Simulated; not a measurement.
System: rock-salt CsF. Method: BLYP (PAW).

Total energies, extrapolated to zero smearing (they compare only within this program, potentials and cutoff; free atoms with spin allowed, lowest state found):

```
system                  energy (eV/atom)
----------------------  ----------------
rock-salt CsF, relaxed        -3251.4234
free Cs atom                  -5688.9992
free F atom                    -806.9496
```

Task: Work out the cohesive energy per atom.

Result: E_coh = [1 × (-5688.9992) + 1 × (-806.9496)]/2 − (-3251.4234) = 3.45 eV/atom. The reference value is 3.69 ± 0.03 eV/atom (derived here from tabulated measurements, copied from a table, unchecked, brought to a static lattice with a Debye model, atoms in their spin–orbit ground levels; inputs from the CRC Handbook), a difference of -0.24 eV/atom.

The PAW data were made under PBE.

Note: the cell is over a tenth larger than the published one (another phase or state, or a fault of the published cell, is possible).
